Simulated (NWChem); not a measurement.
acetic acid (C2H4O2); SMILES O=C(C)O

```xyz
8

C     -0.0356     1.3954     0.0000
C      0.1114    -0.1065     0.0000
O     -1.0992    -0.7223     0.0000
O      1.1534    -0.7221     0.0000
H      0.9518     1.8576     0.0000
H     -0.5993     1.7171    -0.8821
H     -0.5993     1.7171     0.8821
H     -0.9119    -1.6799     0.0000
```
Atoms are numbered in this order, from 1.

Results from NWChem. Pople sets run with spherical d functions. All runs use the structure optimised with B3LYP/6-31G* (spherical d). Static field.

| level | basis functions | isotropic polarisability (bohr³) | anisotropy (bohr³) | relative time |
|---|---|---|---|---|
| PBE0/6-31G* | 64 | 26.3 | 11.6 | 1 |
| PBE0/6-31+G* | 80 | 30.9 | 12.1 | 1 |
| PBE0/def2-SVP | 76 | 26.7 | 11.3 | 1 |
| PBE0/def2-SVPD | 118 | 33.8 | 11.5 | 3 |
| PBE0/def2-TZVP | 148 | 31.3 | 11.6 | 6 |
| PBE0/aug-cc-pVDZ | 128 | 34.2 | 12.0 | 7 |
| PBE0/Sadlej pVTZ | 132 | 34.4 | 12.0 | 10 |

The last column is a rough cost ratio, cheapest run = 1.
